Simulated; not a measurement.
in.yaml

```yaml
crystal:
  periodic: [false, false, false]
  atoms:
    - {symbol: Si, position_ang: [0.000000, 0.000000, 0.000000]}
    - {symbol: N, position_ang: [0.000000, 0.000000, 1.889128]}
basis:
  gaussian: {orbitals: 6-31G}
magnetization: {spin_polarized: false, initial_magnetization: 5}
correlation: {method: bccd, electrons: outside_noble_gas, diis_vectors: 2}
scf: {lower_state_search: light}
output: {forces: true}
```

```sh
$ dft run in.yaml --threads 1 --pin off --events-out ev --progress --plain --max-ram 2393MiB
```

Problem. Roughly how long does this take on 1 thread of Arm Neoverse V2, shared host, and how much host memory?

Solution. 0.66 s wall and 0.07 GiB.

```
272 factors; integrals over basis functions are off by at most 1.2e-4 eV
mean field evaluation 1: about -9336.2811 eV, gradient 1.2e1 eV
mean field evaluation 2: about -9336.3742 eV, gradient 1.2e1 eV
mean field evaluation 4: about -9337.4147 eV, gradient 1.2e0 eV
mean field evaluation 8: about -9337.4428 eV, gradient 2.3e-1 eV
mean field evaluation 16: about -9337.4503 eV, gradient 2.1e-6 eV
mean field evaluation 32: about -9336.3981 eV, gradient 7.6e0 eV
mean field evaluation 64: about -9333.1884 eV, gradient 1.6e-1 eV
mean field evaluation 96: about -9334.2303 eV, gradient 4.6e-2 eV
mean field evaluation 128: about -9334.2390 eV, gradient 3.7e-3 eV
mean field -9337.45028525 eV, -343.1449688318 hartree, gradient 3.2e-6 eV, S^2 8.750000; 4 other end points of the search recorded, 0 dependent functions left out
mean field evaluation 160: about -9337.7220 eV, gradient 1.3e-4 eV
determinant -9337.45028525 eV, -343.1449688318 hartree, with singles and doubles -9339.83899093 eV, -343.2327521466 hartree
determinant -9334.23903475 eV, -343.0269575527 hartree, with singles and doubles -9336.52365297 eV, -343.1109157237 hartree
determinant -9334.23039200 eV, -343.0266399374 hartree, with singles and doubles -9336.52241126 eV, -343.1108700917 hartree
6 core orbitals not correlated: weight in the atoms' cores, before any rotation towards them, 1.000 or more for the frozen orbitals, at most 0.000 for the correlated occupied ones
reference -9337.45028525 eV, -343.1449688318 hartree; 7, 2 occupied and 9, 14 virtual orbitals, 272 factors
second order -1.63442046 eV of doubles, -0.14514736 eV of singles
cycle   1  -2.39745048 eV  change   -8.7e-3 eV  update   1.9e-2
cycle   2  -2.39243055 eV  change    5.0e-3 eV  update   6.7e-3
cycle   3  -2.38481714 eV  change    7.6e-3 eV  update   4.1e-3
cycle   4  -2.38355392 eV  change    1.3e-3 eV  update   2.2e-3
cycle   5  -2.38406227 eV  change   -5.1e-4 eV  update   1.2e-3
cycle   6  -2.38495122 eV  change   -8.9e-4 eV  update   4.5e-4
cycle   7  -2.38509352 eV  change   -1.4e-4 eV  update   1.4e-4
cycle   8  -2.38524345 eV  change   -1.5e-4 eV  update   7.9e-5
cycle   9  -2.38526633 eV  change   -2.3e-5 eV  update   4.3e-5
cycle  10  -2.38526404 eV  change    2.3e-6 eV  update   2.5e-5
cycle  11  -2.38524989 eV  change    1.4e-5 eV  update   1.1e-5
cycle  12  -2.38524849 eV  change    1.4e-6 eV  update   4.3e-6
cycle  13  -2.38524611 eV  change    2.4e-6 eV  update   2.1e-6
cycle  14  -2.38524606 eV  change    5.2e-8 eV  update   9.2e-7
cycle  15  -2.38524617 eV  change   -1.2e-7 eV  update   4.2e-7
the calculation of the forces begins
Total energy: -9339.83553142 eV, -343.2326250119 hartree
Atom 0 at     0.000000     0.000000     0.000000 Å, force     0.000000    -0.000000    -4.212653 eV/Å
Atom 1 at     0.000000     0.000000     1.889128 Å, force    -0.000000    -0.000000     4.212653 eV/Å
Dipole moment:    -0.000000     0.000000    -0.044700 e Å
```

Forces (eV/Å):
```
Si   0.000  0.000 -4.213
N    0.000  0.000  4.213
```
